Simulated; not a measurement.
A nudged elastic band was laid between two geometries of AlClH₂N (5 atoms, charge -1, multiplicity 1).

All numbers below come from RKS B3LYP-D4/cc-pVDZ.

```
movable images  : 5
climbing image  : yes
spring          : 5.0 eV/Å²
optimiser       : quadratic models (default)
start path      : IDPP
force threshold : 0.05 eV/Å
iteration limit : 60
end points      : relaxed
```

First end point:

```xyz
5
Properties=species:S:1:pos:R:3
N -1.308 -0.294 -0.450
Al 0.303 0.067 0.087
Cl 1.922 0.268 -1.460
H -1.984 -0.367 0.326
H 1.066 0.327 1.497
```

Last end point:

```xyz
5
Properties=species:S:1:pos:R:3
N -1.355 -0.234 0.413
Al 0.334 0.083 0.225
Cl 1.607 0.188 -1.658
H -1.919 -0.413 -0.428
H 1.333 0.376 1.448
```

(1) Which bonds break or form, and what moves?

(2) Give the energies along the band, and the barrier.

(3) What is the geometry of the highest image?

(4) What are the harmonic wavenumbers there?

Results:

(1) No bond is made or broken. The dihedral H4–N1–Al2–Cl3 changes from -180 to 0° by way of a nearly straight angle H4–N1–Al2 (up to 171°), not by a turn about the bond.

(2) It converged. The highest image is number 3 of 0 to 6, 0.179 eV above the first end and 0.286 eV above the last; the last end lies 0.107 eV below the first. A vibrational analysis at the climbing image gives one clearly imaginary mode, 475i cm⁻¹: a first-order saddle point. Limits of this set-up: an anion without diffuse functions, the dipole of an ion depends on the origin.

| image | path coordinate (Å) | energy (eV) | angle H4–N1–Al2 (°) |
| --- | --- | --- | --- |
| 0 | 0.00 | 0.000 | 113 |
| 1 | 0.23 | 0.032 | 126 |
| 2 | 0.46 | 0.122 | 147 |
| 3 | 0.69 | 0.179 | 171 |
| 4 | 0.96 | 0.077 | 159 |
| 5 | 1.24 | -0.066 | 133 |
| 6 | 1.52 | -0.107 | 119 |

(3) 
```xyz
5
Properties=species:S:1:pos:R:3:forces:R:3
N -1.253 -0.244 0.036 0.00 0.00 0.02
Al 0.379 0.085 0.136 0.01 0.00 -0.01
Cl 1.736 0.212 -1.673 0.00 0.00 0.00
H -2.235 -0.431 0.136 0.00 0.00 -0.01
H 1.372 0.377 1.364 0.00 0.00 0.00
```

(4) 475i, 188, 234, 382, 504, 714, 1024, 1777, 3732 cm⁻¹.

Time of the run: 41 s on 1 thread of AMD EPYC 7R43 64-Core Processor (Zen 3) (shared host), peak memory 0.13 GiB.
